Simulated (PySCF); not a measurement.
# BH3O− (SMILES [BH2-]O) at UCISD/STO-3G

What is the vertical doublet–quartet gap of BH3O− at UCISD/STO-3G? 

Program for the calculation: PySCF 2.14.0.

8 further runs of the same task are left out: 8 set aside as unsound or not needed.

## 1. The molecule

The species is BH3O− (5 atoms), meant as a doublet with charge -1. As SMILES, `[BH2-]O`. Geometry: relaxed at GFN2-xTB.

Bond lengths: B1–O2 1.527 Å, B1–H3 1.267 Å, B1–H4 1.267 Å, O2–H5 0.963 Å. Angles: B1–O2–H5 108.2°, O2–B1–H3 111.7°, O2–B1–H4 111.8°, H3–B1–H4 109.5°.

## 2. A single-point energy at UCISD/STO-3G

Contents of job.py:

```python
# [BH2-]O
from pyscf import gto, scf, ci

system = gto.Mole()
system.atom = '''
B     -0.558550    -0.234200     0.180320
O      0.255120     1.054670     0.280220
H      0.033680    -1.207330     0.735040
H     -0.823360    -0.530130    -1.022660
H      1.093110     0.916990    -0.172930
'''
system.spin = 1
system.basis = 'sto-3g'
system.verbose = 3
system.max_memory = 1860
system.charge = -1
system.build()

myscf = scf.UHF(system)
myscf.conv_tol = 1e-10
myscf.kernel()
if not myscf.converged:
    myscf = myscf.newton().run(myscf.mo_coeff, myscf.mo_occ)

cisd = ci.CISD(myscf, frozen=2)
cisd.kernel()
e_final = cisd.e_tot
print('Final energy', e_final)
```

Command:

```
OMP_NUM_THREADS=1 python job.py
```

What it wrote:

```text
converged SCF energy = -99.7346517863651  <S^2> = 0.75599067  2S+1 = 2.0059817
E(UCISD) = -99.81916573394074  E_corr = -0.08451394757565826
Final energy -99.81916573394074
```

Run time: 0.44 s. Hardware: 1 thread of Intel Xeon 6975P-C (Granite Rapids), shared host; peak memory 0.1 GiB.

## 3. The quartet, same level

Contents of run.py:

```python
from pyscf import gto, ci

molecule = gto.M(
    atom='''
B       -0.558550      -0.234200       0.180320
O        0.255120       1.054670       0.280220
H        0.033680      -1.207330       0.735040
H       -0.823360      -0.530130      -1.022660
H        1.093110       0.916990      -0.172930
''',
    max_memory=1860,
    spin=3,
    basis='sto-3g',
    charge=-1,
    verbose=3,
)

hf = molecule.UHF()
hf.conv_tol = 1e-10
hf.kernel()
if not hf.converged:
    hf = hf.newton().run(hf.mo_coeff, hf.mo_occ)

cisd = ci.CISD(hf, frozen=2)
cisd.kernel()
energy = cisd.e_tot
print('E = %.10f Eh' % energy)
```

Command:

```
OMP_NUM_THREADS=1 python run.py
```

What it wrote:

```text
WARN: HOMO 0.41438808251964 >= LUMO -0.258656167605382

WARN: HOMO 0.619827697371712 >= LUMO 0.498519477939412

WARN: HOMO 0.469694614564238 >= LUMO 0.461027869347314

converged SCF energy = -99.3781281088135  <S^2> = 3.7534481  2S+1 = 4.0017237
E(UCISD) = -99.4452478328764  E_corr = -0.06711972406292213
E = -99.4452478329 Eh
```

Run time: 0.6 s. Hardware: 1 thread of Intel Xeon 6975P-C (Granite Rapids), shared host; peak memory 0.12 GiB.

## 4. What came out

Level: UCISD/STO-3G, 2 core orbitals frozen.

```
                                                           quantity         value
                                              doublet: total energy  -99.81917 Eh
doublet: HOMO energy (Hartree–Fock orbitals) (highest over α and β)       2.84 eV
 doublet: LUMO energy (Hartree–Fock orbitals) (lowest over α and β)      19.16 eV
               doublet: correlation energy (2 core orbitals frozen)     -84.5 mEh
                         doublet: ⟨S²⟩ of the reference determinant         0.756
                                              quartet: total energy  -99.44525 Eh
quartet: HOMO energy (Hartree–Fock orbitals) (highest over α and β)      10.61 eV
 quartet: LUMO energy (Hartree–Fock orbitals) (lowest over α and β)      16.81 eV
               quartet: correlation energy (2 core orbitals frozen)     -67.1 mEh
                         quartet: ⟨S²⟩ of the reference determinant         3.753
                   vertical energy of the quartet above the doublet     10.175 eV
```

What this shows: At this shape the quartet lies 10.17 eV (982 kJ/mol) above the doublet. For an anion a state so high probably lies above electron detachment. In a minimal basis such a difference can be off by several eV, whatever the method. The HOMO (doublet) lies at positive energy, 2.84 eV: the electron is unbound at this level or held by a compact basis; values depend on the basis. Mulliken charges (quartet) of the mean-field density run from -0.26 on H5 to -0.11 on O2; they depend strongly on the basis. The HOMO (quartet) lies at positive energy, 10.61 eV: the electron is unbound at this level or held by a compact basis; values depend on the basis.
